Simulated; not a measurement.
in.yaml

```yaml
crystal:
  periodic: [false, false, false]
  atoms:
    - {symbol: N, position_ang: [0.000000, -0.176115, 0.698274]}
    - {symbol: O, position_ang: [0.000000, 0.150778, -0.615224]}
    - {symbol: H, position_ang: [0.000000, 0.752120, 1.135262]}
    - {symbol: H, position_ang: [0.000000, -0.698120, -1.073059]}
basis:
  gaussian: {orbitals: cc-pVTZ}
total_charge: 1
magnetization: {spin_polarized: true, initial_magnetization: 0}
correlation: {method: ccsdt_q, electrons: outside_noble_gas}
```

```sh
$ dft run in.yaml --threads 2 --pin off --events-out ev --progress --plain --max-ram 16896MiB --backend cuda --devices 0, --max-vram 18GiB
```

Log:

```
1157 factors; integrals over basis functions are off by at most 2.4e-7 eV
mean field evaluation 1: about -3536.5813 eV, gradient 3.0e1 eV
mean field evaluation 2: about -3536.5837 eV, gradient 3.0e1 eV
mean field evaluation 4: about -3539.3323 eV, gradient 3.2e0 eV
mean field evaluation 8: about -3539.3912 eV, gradient 2.0e-1 eV
mean field evaluation 16: about -3539.3973 eV, gradient 1.8e0 eV
mean field evaluation 32: about -3539.5380 eV, gradient 1.1e-3 eV
mean field evaluation 64: about -3539.3923 eV, gradient 3.7e-4 eV
mean field evaluation 96: about -3539.3805 eV, gradient 1.5e0 eV
mean field evaluation 128: about -3539.5380 eV, gradient 2.7e-2 eV
mean field evaluation 160: about -3531.2691 eV, gradient 1.2e1 eV
...
cycle   9  -12.82676359 eV  change    1.9e-3 eV  update   3.6e-4
cycle  10  -12.82753241 eV  change   -7.7e-4 eV  update   2.1e-4
cycle  11  -12.82723797 eV  change    2.9e-4 eV  update   1.3e-4
cycle  12  -12.82746241 eV  change   -2.2e-4 eV  update   6.7e-5
cycle  13  -12.82756940 eV  change   -1.1e-4 eV  update   3.5e-5
cycle  14  -12.82755786 eV  change    1.2e-5 eV  update   1.3e-5
cycle  15  -12.82756027 eV  change   -2.4e-6 eV  update   5.9e-6
cycle  16  -12.82757210 eV  change   -1.2e-5 eV  update   3.4e-6
cycle  17  -12.82757374 eV  change   -1.6e-6 eV  update   1.3e-6
cycle  18  -12.82757306 eV  change    6.8e-7 eV  update   6.1e-7
perturbative correction -0.05557574 eV, -0.0020423709 hartree
Total energy: -3552.27540692 eV, -130.5437133854 hartree
```

Ran on 2 threads of AMD EPYC 7R13 with a shared H100 80 GB, shared host: 29 s wall, 1 GiB peak host memory.
